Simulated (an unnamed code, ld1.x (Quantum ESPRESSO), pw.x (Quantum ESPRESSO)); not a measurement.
# From atom to crystal: TM potential for Ra

| Item | Value |
| --- | --- |
| Element | radium |
| Generator | ld1.x (Quantum ESPRESSO) 7.5 |
| Type | norm-conserving Troullier–Martins (Kleinman–Bylander form) |
| Functional | PBE |
| Relativity | scalar-relativistic |
| Frozen core | [Rn] |
| Valence charge | 2 |
| Reference configuration | 6d0 7s2 7p0 |
| Partial waves | 7s (bound): rc 4.20 bohr; 7p (bound, empty): rc 4.20 bohr; 6d (bound, empty): rc 3.80 bohr |
| Local potential | all-electron potential smoothed inside 3.90 bohr (lloc = -1) |
| Core correction | Bessel-smoothed model core inside 3.80 bohr |

Atomic tests: cutoffs needed: 6 Ry and 6 Ry (the cutoffs (Ry, on a coarse ladder) from which the occupation-weighted sum of valence levels, in a spherical-Bessel basis at the reference potential, stays within 10 and 1 mRy of its value at 400 Ry); ghost test: ghost state, extra bound levels that the all-electron valence spectrum of the same l lacks: s at -0.21 eV; a true bound ghost makes a file unfit for plane-wave use (spherical-Bessel basis up to 400 Ry, 20 bohr box); largest excitation error: +74 meV (all-electron minus pseudo) for 6d0 7s0 7p1, out of 7 test configurations.

Crystal test: fcc Ra in pw.x 7.5, no spin, 9³ k-points, Fermi–Dirac smearing 0.01 Ry, cutoffs 50/200 Ry. The reference is all-electron LAPW (unnamed code) with the same functional, mesh and smearing; V0 and B0 come from Birch–Murnaghan fits to the pressures at five volumes. Errors are pseudo minus all-electron; Δ is the rms difference of the E(V) curves that follow from these fits, minima aligned, over ±6 % about the mean V0. Mesh and smearing are coarse, so the numbers serve the comparison and aren't converged zero-temperature values; the lattice is a test structure that the element need not adopt.

| V (Å³/atom) | P all-electron (GPa) | P pseudo (GPa) |
| --- | --- | --- |
| 64.820 | 0.85 | 0.70 |
| 66.526 | 0.60 | 0.45 |
| 68.232 | 0.38 | 0.23 |
| 69.938 | 0.19 | 0.03 |
| 71.644 | 0.01 | -0.16 |

The all-electron pressure does not pass through zero within these volumes, so pressures are compared.

Pseudopotential: mean pressure error (GPa): -0.15. This is a poor potential for the solid. Note: ghost state, extra bound levels that the all-electron valence spectrum of the same l lacks: s at -0.21 eV. A true bound ghost makes a file unfit for plane-wave use. The logarithmic derivative shows an extra or strongly shifted pseudo pole above the reference energy (s near -0.02 Ry, p near 0.27 Ry).

Question: At the middle volume, how do free energy and pressure move when the wave cutoff is lowered (ecutrho kept at four times it)?

Answer:

| cutoff (Ry) | shift of F (meV/atom) | shift of P (GPa) |
| --- | --- | --- |
| 22 | +0.2 | -0.00 |
| 30 | +0.0 | -0.00 |
| 40 | +0.0 | -0.00 |

The run at the middle volume (35 k-points, 5 iterations) took about 6.1 s on one core of a shared host (Neoverse-V2, 96 threads, 742 GiB, load 66).
